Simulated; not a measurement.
Consider the substitution at a C–O bond: `CCOCF` + `C=C(O)S` → `C=C(O)SCF` + ethanol.

Gas-phase electronic energies from the program, PBE0-D4/def2-TZVP geometries. CCSD(T)/CBS adds triple-zeta CCSD(T) − MP2 to the extrapolated MP2 energy (def2 sets, frozen cores). DFT in def2-TZVPP. One conformer a species, not always the lowest.

| level | ΔE (kJ/mol) | difference from CCSD(T)/CBS |
| --- | --- | --- |
| PBE-D4 | -4.7 | -3.6 |
| ωB97M-V | 0.6 | 1.7 |
| r2SCAN | -0.4 | 0.7 |
| PBE0 | 0.4 | 1.5 |
| HF/def2-TZVPP | 18.7 | 19.8 |
| SCS-MP2/def2-TZVPP | 3.0 | 4.1 |
| CCSD/def2-TZVPP | 6.5 | 7.6 |
| CCSD(T)/def2-TZVPP | 3.8 | 4.9 |
| HF/def2-QZVPP | 18.8 | 19.9 |
| MP2/CBS(def2) | -6.2 | -5.1 |
| CCSD(T)/CBS | -1.1 | 0 |

Largest T1 diagnostic among the species: 0.013.

The D4 term adds −3.7 kJ/mol with B3LYP and −1.9 kJ/mol with PBE0; it sums over pairs of atoms, weighted by their polarisabilities, and B3LYP, whose exchange is more repulsive, gets the larger term. In def2-TZVPP, CCSD(T) changes the Hartree–Fock value by −15.0 kJ/mol (the triples alone add −2.7 kJ/mol) and MP2 changes it by −20.1 kJ/mol.

B3LYP here is the variant with VWN-RPA as its local correlation; programs differ in this.

CCSD(T)/CBS has its own doubt, a few kJ/mol and more with outer-core shells, so smaller differences from it don't rank the levels.

Wall-clock times of runs on species here (8 to 12 atoms): PBE-D4/def2-TZVPP single point (4 runs), 1.8 to 2.7 s each; PBE0-D4/def2-TZVP vibrational analysis (3 runs), 63 s to 1.7 min each. They ran on 2 to 4 threads of various Arm Neoverse and Intel Xeon processors (where recorded). Some hosts were shared, and the program was a development build.
